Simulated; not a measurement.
Molecule: C7H13, charge 0, multiplicity 2. It need not be the lowest isomer of its formula. 
Coordinates optimised at B3LYP-D3(BJ)/def2-TZVP:
```xyz
20

C     -2.4666    -0.1241    -0.8018
C     -1.2698    -0.2790     0.1367
C     -0.7841     0.9959     0.7512
C      0.7035     1.0845     0.7442
C      1.1615    -0.3333     0.3365
C      2.5263    -0.3880    -0.3327
C      0.0011    -0.8348    -0.5349
H     -2.7605    -1.0878    -1.2243
H     -2.2235     0.5496    -1.6266
H     -3.3300     0.2875    -0.2750
H     -1.5690    -0.9778     0.9366
H     -1.4407     1.7534     1.1576
H      1.1297     1.4073     1.7003
H      1.0576     1.8161    -0.0005
H      1.1897    -0.9469     1.2440
H      3.3078    -0.0003     0.3246
H      2.5315     0.2113    -1.2472
H      2.7965    -1.4113    -0.6027
H      0.0923    -0.4069    -1.5398
H     -0.0126    -1.9210    -0.6415
```
Charge 0, spin multiplicity 2.


Property: enthalpy of formation at 298 K (from the atomisation energy, B3LYP-D3(BJ)/def2-TZVP harmonic zero-point and thermal terms from the program, and the atoms' enthalpies of formation in the G2/97 table; no spin-orbit terms, and no core term in the frozen-core levels), in eV. Valence correlation only, unless marked. UHF or UKS for open shells. No spin-orbit coupling. No relativistic terms. The coupled-cluster limit lacks core correlation, which all-electron functionals hold. CBS(X,Y): correlation extrapolated as X^-3; Hartree-Fock from the larger set. [CCSD(T)-MP2]/basis is that difference in the basis named.

```tsv
level	program	enthalpy of formation at 298 K (eV)
HF/6-31G*	unnamed code	20.82
PBE-D3(BJ)/def2-TZVPD	unnamed code + dftd3	-1.23
BLYP-D4/def2-TZVPD	unnamed code + dftd4	1.15
B3LYP-D4/def2-TZVPD	unnamed code + dftd4	0.60
BHLYP/def2-TZVPD	unnamed code	2.87
r2SCANh-D4/def2-TZVPD	unnamed code + dftd4	0.51
HSE06-D3(BJ)/def2-TZVPD	unnamed code + dftd3	-0.33
```

Q: Predict the RI-MP2/CBS(cc-pVTZ,cc-pVQZ)+[CCSD(T)-MP2]/cc-pVTZ result.

A: 0.65 eV, so HSE06-D3(BJ)/def2-TZVPD differs from it by -0.98 eV.
